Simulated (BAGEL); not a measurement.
**One shape, several levels: doublet CH3AlO−**

Aim: a comparison of 5 runs (UHF/STO-3G, ROHF/6-31G*, UHF/6-31G*, ROHF/aug-cc-pVDZ, UHF/aug-cc-pVDZ) of doublet CH3AlO−. 

Program for the calculation: BAGEL 1.2.2.

## (1) The structure to begin with

CH3AlO−: 6 atoms, total charge -1, spin state doublet. As SMILES of the parent species, `[CH3][Al]=[O]`. Geometry: relaxed at PBE0-D4/def2-TZVP. That shape belongs to the parent species and isn't relaxed for this state.

Bond lengths: C1–Al2 1.935 Å, Al2–O3 1.596 Å, C1–H4 1.092 Å, C1–H5 1.092 Å, C1–H6 1.092 Å. Angles: C1–Al2–O3 180.0°, Al2–C1–H4 110.5°, Al2–C1–H5 110.5°, Al2–C1–H6 110.5°, H4–C1–H5 108.4°, H4–C1–H6 108.4°, H5–C1–H6 108.4°.

## (2) The energy at UHF/STO-3G (density fitting with qzvpp-jkfit) (run 1)

hf.json reads:

```json
{ "bagel" : [

{
  "title" : "molecule",
  "basis" : "sto-3g",
  "df_basis" : "qzvpp-jkfit",
  "angstrom" : "true",
  "geometry" : [
    { "atom" : "C", "xyz" : [      -0.412500,       0.498200,      -0.315400 ] },
    { "atom" : "Al", "xyz" : [       0.696700,      -0.841400,       0.532500 ] },
    { "atom" : "O", "xyz" : [       1.611700,      -1.946300,       1.232100 ] },
    { "atom" : "H", "xyz" : [       0.065200,       1.479100,      -0.263900 ] },
    { "atom" : "H", "xyz" : [      -1.383600,       0.560900,       0.180800 ] },
    { "atom" : "H", "xyz" : [      -0.577400,       0.249400,      -1.366100 ] }
  ]
},

{ "title" : "uhf", "charge" : -1, "nopen" : 1 },

{ "title" : "print", "file" : "orbitals.molden", "orbitals" : "true" }

]}
```

The run is started by

```bash
$ BAGEL_NUM_THREADS=1 BAGEL hf.json > hf.out
```

What it wrote:

```text
* using 1 threads per process

  ===============================================================
  ===============================================================

  *** Geometry ***

  { "atom" : "C", "xyz" : [     -0.779512,      0.941462,     -0.596020 ] },
  { "atom" : "Al", "xyz" : [      1.316572,     -1.590016,      1.006279 ] },
  { "atom" : "O", "xyz" : [      3.045672,     -3.677974,      2.328332 ] },
  { "atom" : "H", "xyz" : [      0.123210,      2.795094,     -0.498699 ] },
  { "atom" : "H", "xyz" : [     -2.614625,      1.059947,      0.341662 ] },
  { "atom" : "H", "xyz" : [     -1.091128,      0.471298,     -2.581555 ] },

  Number of auxiliary basis functions:      334

  Since a DF basis is specified, we compute 2- and 3-index integrals:
    o Being stored without compression. Storage requirement is 0.001 GB

  Number of basis functions:       22
  Number of electrons      :       30

    * METHOD: MOLECULE                             0.05

  *** Open-shell HF ***

  === Nuclear Repulsion ===
    83.9095531779

      * DIIS with orbital gradients will be used.

  === UHF iteration (sto-3g) ===
      0       -351.33783077          0.06116664           0.01
      1       -351.14674543          0.13089336           0.01
      2       -351.40160710          0.06009996           0.01
      3       -351.59595489          0.00881346           0.01
      4       -351.59993553          0.00156281           0.01
      5       -351.60066708          0.00079263           0.01
      6       -351.60096572          0.00040363           0.01
      7       -351.60100318          0.00013305           0.01
      8       -351.60100590          0.00002168           0.01
      9       -351.60100627          0.00001287           0.01
     10       -351.60100681          0.00000706           0.01
     11       -351.60100707          0.00000590           0.01
     12       -351.60100737          0.00000531           0.01
     13       -351.60100705          0.00000610           0.01
     14       -351.60100793          0.00000124           0.01
     15       -351.60100793          0.00000101           0.01
     16       -351.60100794          0.00000054           0.01
     17       -351.60100794          0.00000048           0.01
     18       -351.60100794          0.00000032           0.01
     19       -351.60100794          0.00000026           0.01
     20       -351.60100794          0.00000018           0.01
     21       -351.60100794          0.00000012           0.01
     22       -351.60100794          0.00000004           0.01
     23       -351.60100794          0.00000002           0.01
     24       -351.60100794          0.00000000           0.01
    * SCF iteration converged.

    * S^2 (UHF) is 0.7851

    * Permanent dipole moment:
           (    0.463301,    -0.560637,     0.353297) a.u.

    * METHOD: UHF                                  0.23

    * METHOD: PRINT                                0.00

  ===============================================================
```

Wall time 0.42 s (1 thread of Arm Neoverse V2, shared host).

## (3) The energy at ROHF/6-31G(d) (density fitting with qzvpp-jkfit, spherical functions) (run 2)

input.json reads:

```json
{ "bagel": [

{
  "title": "molecule",
  "basis": "6-31gs.json",
  "df_basis": "qzvpp-jkfit",
  "angstrom": true,
  "geometry": [
    { "atom": "C", "xyz": [   -0.412500,    0.498200,   -0.315400 ] },
    { "atom": "Al", "xyz": [    0.696700,   -0.841400,    0.532500 ] },
    { "atom": "O", "xyz": [    1.611700,   -1.946300,    1.232100 ] },
    { "atom": "H", "xyz": [    0.065200,    1.479100,   -0.263900 ] },
    { "atom": "H", "xyz": [   -1.383600,    0.560900,    0.180800 ] },
    { "atom": "H", "xyz": [   -0.577400,    0.249400,   -1.366100 ] }
  ]
},
{ "title": "rohf", "charge": -1, "nopen": 1 },
{ "title": "print", "file": "orbitals.molden", "orbitals": true }

]}
```

The basis set 6-31G* is read from a file made from the Basis Set Exchange's data (not shown).

The run is started by

```bash
$ BAGEL_NUM_THREADS=1 BAGEL input.json > input.out
```

What it wrote:

```text
* using 1 threads per process

  ===============================================================
  ===============================================================

  *** Geometry ***

  { "atom" : "C", "xyz" : [     -0.779512,      0.941462,     -0.596020 ] },
  { "atom" : "Al", "xyz" : [      1.316572,     -1.590016,      1.006279 ] },
  { "atom" : "O", "xyz" : [      3.045672,     -3.677974,      2.328332 ] },
  { "atom" : "H", "xyz" : [      0.123210,      2.795094,     -0.498699 ] },
  { "atom" : "H", "xyz" : [     -2.614625,      1.059947,      0.341662 ] },
  { "atom" : "H", "xyz" : [     -1.091128,      0.471298,     -2.581555 ] },

  Number of auxiliary basis functions:      334

  Since a DF basis is specified, we compute 2- and 3-index integrals:
    o Being stored without compression. Storage requirement is 0.007 GB

  Number of basis functions:       52
  Number of electrons      :       30

    * METHOD: MOLECULE                             0.07

  *** Open-shell HF ***

  === Nuclear Repulsion ===
    83.9095531779

      * DIIS with orbital gradients will be used.

  === ROHF iteration (6-31gs.json) ===
      0       -355.86487543          0.07883596           0.02
      1       -355.41468470          0.12818591           0.02
      2       -355.51727760          0.10914680           0.02
      3       -356.30223055          0.00402840           0.02
      4       -356.30473635          0.00155573           0.02
      5       -356.30551491          0.00063246           0.02
      6       -356.30570410          0.00020538           0.02
      7       -356.30575277          0.00007050           0.02
      8       -356.30576095          0.00003338           0.02
      9       -356.30576226          0.00001764           0.02
     10       -356.30576320          0.00000386           0.02
     11       -356.30576317          0.00000167           0.02
     12       -356.30576321          0.00000083           0.02
     13       -356.30576322          0.00000058           0.02
     14       -356.30576322          0.00000047           0.02
     15       -356.30576322          0.00000040           0.02
     16       -356.30576322          0.00000030           0.02
     17       -356.30576322          0.00000021           0.02
     18       -356.30576322          0.00000012           0.02
     19       -356.30576322          0.00000006           0.02
     20       -356.30576322          0.00000003           0.02
     21       -356.30576322          0.00000001           0.02
     22       -356.30576322          0.00000001           0.02
    * SCF iteration converged.

    * S^2 (ROHF) is 0.7500

    * Permanent dipole moment:
           (    1.146850,    -1.386664,     0.875188) a.u.

    * METHOD: ROHF                                 0.54

    * METHOD: PRINT                                0.01

  ===============================================================
```

Run time: 0.74 s. Hardware: 1 thread of Arm Neoverse V2, shared host.

Run 3 isn't shown in full; the table further down has it.

## (4) A single-point energy at ROHF/aug-cc-pVDZ (density fitting with qzvpp-jkfit) (run 4)

hf.json reads:

```json
{ "bagel": [

{
  "title": "molecule",
  "basis": "aug-cc-pvdz.json",
  "df_basis": "qzvpp-jkfit",
  "angstrom": "true",
  "geometry": [
    { "atom": "C", "xyz": [      -0.412500,       0.498200,      -0.315400 ] },
    { "atom": "Al", "xyz": [       0.696700,      -0.841400,       0.532500 ] },
    { "atom": "O", "xyz": [       1.611700,      -1.946300,       1.232100 ] },
    { "atom": "H", "xyz": [       0.065200,       1.479100,      -0.263900 ] },
    { "atom": "H", "xyz": [      -1.383600,       0.560900,       0.180800 ] },
    { "atom": "H", "xyz": [      -0.577400,       0.249400,      -1.366100 ] }
  ]
},

{ "title": "rohf", "charge": -1, "nopen": 1 },

{ "title": "print", "file": "orbitals.molden", "orbitals": "true" }

]}
```

The basis set aug-cc-pVDZ is read from a file made from the Basis Set Exchange's data (not shown).

The run is started by

```bash
$ BAGEL_NUM_THREADS=1 BAGEL hf.json > hf.out
```

What it wrote:

```text
* using 1 threads per process

  ===============================================================
  ===============================================================

  *** Geometry ***

  { "atom" : "C", "xyz" : [     -0.779512,      0.941462,     -0.596020 ] },
  { "atom" : "Al", "xyz" : [      1.316572,     -1.590016,      1.006279 ] },
  { "atom" : "O", "xyz" : [      3.045672,     -3.677974,      2.328332 ] },
  { "atom" : "H", "xyz" : [      0.123210,      2.795094,     -0.498699 ] },
  { "atom" : "H", "xyz" : [     -2.614625,      1.059947,      0.341662 ] },
  { "atom" : "H", "xyz" : [     -1.091128,      0.471298,     -2.581555 ] },

  Number of auxiliary basis functions:      334

  Since a DF basis is specified, we compute 2- and 3-index integrals:
    o Being stored without compression. Storage requirement is 0.027 GB

  Number of basis functions:      100
  Number of electrons      :       30

    * METHOD: MOLECULE                             0.09

  *** Open-shell HF ***

  === Nuclear Repulsion ===
    83.9095531779

      * DIIS with orbital gradients will be used.

  === ROHF iteration (aug-cc-pvdz.json) ===
      0       -355.74840944          0.05467069           0.05
      1       -351.58843037          0.15650203           0.05
      2       -351.89201064          0.12951052           0.05
      3       -356.27013734          0.02424973           0.05
      4       -356.34753527          0.01023758           0.05
      5       -356.36810003          0.00234249           0.05
      6       -356.37362524          0.00175426           0.05
      7       -356.37470175          0.00119125           0.05
      8       -356.37635630          0.00075523           0.05
      9       -356.37691397          0.00041996           0.05
     10       -356.37720730          0.00012631           0.05
     11       -356.37723883          0.00004725           0.05
     12       -356.37724246          0.00002763           0.05
     13       -356.37724373          0.00000915           0.05
     14       -356.37724380          0.00000420           0.05
     15       -356.37724379          0.00000155           0.05
     16       -356.37724379          0.00000036           0.05
     17       -356.37724379          0.00000016           0.05
     18       -356.37724379          0.00000005           0.05
     19       -356.37724379          0.00000003           0.05
     20       -356.37724379          0.00000002           0.05
     21       -356.37724379          0.00000001           0.05
    * SCF iteration converged.

    * S^2 (ROHF) is 0.7500

    * Permanent dipole moment:
           (   -0.043251,     0.050944,    -0.034248) a.u.

    * METHOD: ROHF                                 1.24

    * METHOD: PRINT                                0.02

  ===============================================================
```

It took 1.5 s on 1 thread of Arm Neoverse V2, shared host.

## (5) The energy at UHF/aug-cc-pVDZ (density fitting with qzvpp-jkfit) (run 5)

input.json reads:

```json
{ "bagel" : [

{
  "title" : "molecule",
  "basis" : "aug-cc-pvdz.json",
  "df_basis" : "qzvpp-jkfit",
  "angstrom" : true,
  "geometry" : [
    { "atom" : "C", "xyz" : [      -0.412500,       0.498200,      -0.315400 ] },
    { "atom" : "Al", "xyz" : [       0.696700,      -0.841400,       0.532500 ] },
    { "atom" : "O", "xyz" : [       1.611700,      -1.946300,       1.232100 ] },
    { "atom" : "H", "xyz" : [       0.065200,       1.479100,      -0.263900 ] },
    { "atom" : "H", "xyz" : [      -1.383600,       0.560900,       0.180800 ] },
    { "atom" : "H", "xyz" : [      -0.577400,       0.249400,      -1.366100 ] }
  ]
},

{
  "title" : "uhf",
  "charge" : -1,
  "nopen" : 1
},

{
  "title" : "print",
  "file" : "orbitals.molden",
  "orbitals" : true
}

]}
```

The basis set aug-cc-pVDZ is read from a file made from the Basis Set Exchange's data (not shown).

The run is started by

```bash
$ BAGEL_NUM_THREADS=1 BAGEL input.json > input.out
```

What it wrote:

```text
* using 1 threads per process

  ===============================================================
  ===============================================================

  *** Geometry ***

  { "atom" : "C", "xyz" : [     -0.779512,      0.941462,     -0.596020 ] },
  { "atom" : "Al", "xyz" : [      1.316572,     -1.590016,      1.006279 ] },
  { "atom" : "O", "xyz" : [      3.045672,     -3.677974,      2.328332 ] },
  { "atom" : "H", "xyz" : [      0.123210,      2.795094,     -0.498699 ] },
  { "atom" : "H", "xyz" : [     -2.614625,      1.059947,      0.341662 ] },
  { "atom" : "H", "xyz" : [     -1.091128,      0.471298,     -2.581555 ] },

  Number of auxiliary basis functions:      334

  Since a DF basis is specified, we compute 2- and 3-index integrals:
    o Being stored without compression. Storage requirement is 0.027 GB

  Number of basis functions:      100
  Number of electrons      :       30

    * METHOD: MOLECULE                             0.10

  *** Open-shell HF ***

  === Nuclear Repulsion ===
    83.9095531779

      * DIIS with orbital gradients will be used.

  === UHF iteration (aug-cc-pvdz.json) ===
      0       -355.74840944          0.05467069           0.05
      1       -351.66174509          0.15669005           0.05
      2       -351.81504764          0.13338400           0.05
      3       -356.27151048          0.02434587           0.05
      4       -356.34954542          0.00968599           0.05
      5       -356.36903378          0.00225747           0.05
      6       -356.37416105          0.00149455           0.05
      7       -356.37516709          0.00105550           0.05
      8       -356.37683525          0.00063929           0.05
      9       -356.37733527          0.00034116           0.05
[... 13 lines of this table left out ...]
     23       -356.37770028          0.00000004           0.05
     24       -356.37770028          0.00000002           0.05
     25       -356.37770028          0.00000001           0.05
     26       -356.37770028          0.00000000           0.05
    * SCF iteration converged.

    * S^2 (UHF) is 0.7567

    * Permanent dipole moment:
           (    0.039811,    -0.049303,     0.029287) a.u.

    * METHOD: UHF                                  1.45

    * METHOD: PRINT                                0.02

  ===============================================================
```

Run time: 1.7 s. Hardware: 1 thread of Arm Neoverse V2, shared host.

## (6) Overview of the runs

```
run                                                                level  energy (Eh)   ⟨S²⟩  wall time
  1                        UHF/STO-3G (density fitting with qzvpp-jkfit)  -351.601008  0.785     0.42 s
  2  ROHF/6-31G* (density fitting with qzvpp-jkfit, spherical functions)  -356.305763  0.750     0.74 s
  3   UHF/6-31G* (density fitting with qzvpp-jkfit, spherical functions)  -356.311084  0.891     0.78 s
  4                  ROHF/aug-cc-pVDZ (density fitting with qzvpp-jkfit)  -356.377244  0.750      1.5 s
  5                   UHF/aug-cc-pVDZ (density fitting with qzvpp-jkfit)  -356.377700  0.757      1.7 s
```

## (7) Summary of results

| quantity | value |
| --- | --- |
| run 5: total energy | -356.37770 Eh |
| run 5: ⟨S²⟩ | 0.757 |

**Reading.** In run 1 the basis is minimal, so the values are rough. Spin contamination of the reference: run 3 ⟨S²⟩ = 0.89. All runs together took 5.1 s, the longest 1.7 s.
